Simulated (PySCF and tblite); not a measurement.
Results of a calculation; reference values are marked as such.
C4H10O, numbered as in [CH3:1][CH2:2][CH2:3][CH2:4][OH:5].

Conformers came from 150 starts (ETKDG and KDG, MMFF94s, GFN2-xTB); geometries are GFN2-xTB. Energies: B3LYP-D3(BJ)/def2-TZVP (IEF-PCM, chloroform), with GFN2-xTB thermal terms (modes under about 100 cm⁻¹ blended into free rotors). Symmetry numbers and mirror images are counted. Conformers within 3 kcal/mol (GFN2-xTB free energy) were kept, 10 at most. Codes: tblite and PySCF.

An NOE distance is ⟨r⁻⁶⟩^(−1/6) over all pairs of like atoms and, for the average, over conformers.

Torsions listed: C1–C2–C3–C4, C2–C3–C4–O5, C3–C4–O5–H5. Of a mirror pair one member is shown.

| conformer | shape | weight % |
| --- | --- | --- |
| 1 | 180°, 178°, 57° | 22.2 |
| 2 | -176°, -69°, 59° | 15.2 |
| 3 | -178°, 66°, -179° | 13.9 |
| 4 | -176°, 61°, 55° | 13.3 |

Not shown: 6 more, 35.4 % in all.

Problem. Which H–H contacts under 3.5 Å would NOEs report (pairs on one atom left out) at 298.15 K?

Solution. 
```csv
pair,in 1 (Å),in 2 (Å),in 3 (Å),in 4 (Å),average (Å)
H4 ··· H5,2.51,2.51,2.32,2.52,2.45
H1 ··· H2,2.60,2.60,2.61,2.61,2.60
H3 ··· H4,2.68,2.56,2.56,2.57,2.61
H2 ··· H3,2.68,2.68,2.67,2.68,2.65
H3 ··· H5,2.62,3.13,3.69,2.69,2.83
H2 ··· H4,2.73,2.97,2.95,2.98,2.90
H1 ··· H3,2.90,2.90,2.91,2.91,2.95
H2 ··· H5,4.36,2.43,3.66,3.07,3.00
```

Longer pairs under the limit may be missing.

Problem. In a model where alignment follows shape alone (order matrix 0.001 × (3G/tr G − 1)/2, G the second moments of the atom positions; splitting J + 2D), what are the one-bond C–H dipolar couplings D?

Solution. H1 2.5 Hz (2.8 in conformer 1), H2 6.0 Hz (7.4 in conformer 1), H3 6.0 Hz (7.4 in conformer 1), H4 4.2 Hz (7.3 in conformer 1).

The run behind this (15 atoms in its input) needed 6.3 min of wall time on one thread of Arm Neoverse V1. The host was shared with other jobs.
